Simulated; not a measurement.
The input, for the program:

```yaml
crystal:
  periodic: [false, false, false]
  atoms:
    - {symbol: Al, position_ang: [-1.726948, 0.025233, 0.000000]}
    - {symbol: H, position_ang: [-2.519871, 1.398618, 0.000000]}
    - {symbol: H, position_ang: [-2.519872, -1.348151, 0.000000]}
    - {symbol: H, position_ang: [-0.074948, 0.025233, 0.000000]}
    - {symbol: Si, position_ang: [1.765052, 0.025233, 0.000000]}
    - {symbol: H, position_ang: [2.161486, -1.454280, 0.000000]}
basis:
  gaussian: {orbitals: cc-pVDZ, point_charges: [{charge: -1.00, position_ang: [7.023, 0.137, -0.619]}]}
magnetization: {spin_polarized: false, initial_magnetization: 1}
correlation: {active_space: {window: {electrons: 3, orbitals: 3}, states: [{multiplicity: 3, weights: [-1, 1]}]}}
scf: {lower_state_search: full}
```

```sh
$ dft run in.yaml --threads 1 --pin off --events-out ev --progress --plain --max-ram 2393MiB
```

One thing in this input was set wrong on purpose, beside settings that are merely unusual. What is the gravest fault, and what does the program do?

Impossible set of states or weights. How the run ends: refused.
```
Error: set 0 asks for 2 states and needs as many positive weights; it has [-1.0, 1.0]
```

Timing: the run behind this (6 atoms in its input) lasted 0.03 s of wall time on one thread of Intel Xeon Platinum 8375C. The host was shared, and the program was a development build.
